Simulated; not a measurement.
`CC1(F)C=N1` → `FC1C=N1` + `[CH2]` (triplet) at 298.15 K and 1 bar (formal loss of a carbene).

Gas-phase electronic energies from the program, PBE0-D4/def2-TZVP geometries. CBS: MP2 limit from def2 TZ/QZ plus the TZ coupled-cluster correction, frozen cores. This one scheme is used for every species. Triplets are unrestricted, without spin–orbit coupling.

```csv
species,CCSD(T)/CBS energy (Eh),H − E (kJ/mol),S (J/(mol·K))
`CC1(F)C=N1`,-270.97864,187.9,294.8
`FC1C=N1`,-231.70883,111.8,264.3
`[CH2]` (triplet),-39.09499,55.4,195.3
```

H − E and S are ideal-gas, rigid-rotor, harmonic terms from PBE0-D4/def2-TZVP, for one conformer and one mirror image of each species, with the whole ground term of open shells counted as degenerate. 1 Eh = 2625.50 kJ/mol, R = 8.31446 J/(mol·K).

Task: By hand: ΔE, ΔH, ΔS and ΔG.

Result: ΔE = (-231.70883) + (-39.09499) − (-270.97864) = 0.17482 Eh = 459.0 kJ/mol. Δ(H − E) = 111.8 + 55.4 − 187.9 = -20.7, so ΔH = 438.3 kJ/mol. ΔS = 264.3 + 195.3 − 294.8 = 164.8 J/(mol·K). ΔG = 438.3 − 298.15 × (164.8)/1000 = 389.2 kJ/mol.

Task: By hand: the equilibrium constant, and the temperature at which ΔG would vanish if ΔH and ΔS stayed fixed.

Result: log₁₀ K = −ΔG/(RT ln 10) = -68.2. ΔG = 0 at ΔH/ΔS = 2660 K, far beyond where these terms or the molecules hold.

The number of gas molecules changes by +1, which sets the sign of ΔS. A doubt of 5 kJ/mol in ΔE shifts log₁₀ K by 0.9 here. Other conformers and mirror images would add mixing entropy, several J/(mol·K) or more a flexible species. A triplet takes part, so the spin changes. These are equilibria of isolated gas molecules and say nothing of rates. Largest T1 diagnostic: 0.012 (customary marks: 0.02 for closed shells, 0.045 for open ones).

Wall-clock times of runs on species here (3 to 9 atoms): PBE0-D4/def2-TZVP relaxation (3 runs), 2.4 to 20 s each; PBE0-D4/def2-TZVP vibrational analysis (3 runs), 1.9 s to 1.9 min each. They ran on 2 threads of various AMD EPYC, Arm Neoverse and Intel Xeon processors. The hosts were shared, so the times are rough. The program was a development build.
